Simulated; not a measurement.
# How the cohesive energy of 1T (CdI2-type) TiTe2 moves with the method

No measured value is used here.

```csv
level (code),value (eV/atom),cell (Å³/atom)
LDA,5.07,24.60
PBE,4.07,28.49
PBEsol,4.54,25.42
PBE-D3(BJ),4.57,25.20
r²SCAN,3.90,28.80
r²SCAN+rVV10,4.14,27.32
```

Free atoms are spin-polarised, in the lowest state found. For Ti that is a quintet (about 4 μB) at PBE, PBEsol and r²SCAN, and a state with fractional occupations (about 3.3 μB) under LDA, whereas the real atom's ground state is a triplet, so the cohesive energies refer to these model atoms. At levels without +SOC their spin–orbit coupling is left out.  Density-functional levels without +SOC have no spin–orbit coupling, which shifts binding energies of heavy elements. LDA: LDA has no dispersion term either, though it tends to give short spacings of layers, chains or molecules. PBE, r²SCAN: for a layered or molecular solid the relaxed cell lies over 5 % above the published volume, where the minimum can be shallow. PBE, PBEsol, r²SCAN: the cell comes from a level without a dispersion term, which matters for the spacing of layers, chains or molecules. Each level is taken at its own relaxed cell. Cutoffs and k meshes differ between the levels. The program's density-functional and Hartree–Fock values are scalar-relativistic unless marked +SOC, with PAW data made under PBE.

The program is a quantum-chemistry and plane-wave code.
